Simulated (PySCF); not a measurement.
These 2 structures share the formula C5H11Cl. Computed with PBE0-D3(BJ)/def2-SVP geometry optimisation, gas phase (PySCF 2.14.0). One conformer each; no zero-point energy, no entropy. No frequencies were run at this level. Point groups hold within 0.08 Å.

Problem. Order them by energy at this level, lowest first, and give relative energies in kcal/mol.
A. `[CH3:1][CH2:2][CH:3]([Cl:4])[CH2:5][CH3:6]` with C1–C2–C3–Cl4 -62°, C2–C3–C5–C6 -176° (3-chloropentane)
B. `[CH3:1][CH:2]([CH3:3])[C@H:4]([CH3:5])[Cl:6]` with C1–C2–C4–C5 -178° (2-chloro-3-methylbutane)

Solution. A (0.0), B (0.8).

Neighbours under 2.5 kcal/mol apart (CCC(Cl)CC and CC(C)[C@H](C)Cl) can change places with a better method, another conformer or zero-point energy.

```
         SMILES      E (Eh)  E rel (kcal/mol)  dipole (D)  point group     A, B, C (MHz)
      CCC(Cl)CC  -656.70156               0.0        1.94           Cs  3907, 1884, 1377
CC(C)[C@H](C)Cl  -656.70027               0.8        2.01           C1  3756, 2119, 1447
```

Problem. As an exercise, what shares would exp(−E/RT) give at 2000 K from these electronic energies alone (no entropy, no degeneracies)?

Solution. RT = 3.974 kcal/mol: CCC(Cl)CC 55.1 %, CC(C)[C@H](C)Cl 44.9 %.

Run times: of two timed runs behind this (PBE0-D3(BJ)/def2-SVP geometry optimisation; inputs of 17 atoms), the shorter needed 30 s of wall time and the longer 45 s, on one thread of Arm Neoverse V1 or Intel Xeon 6975P-C. The hosts were shared with other jobs, which can slow a run.
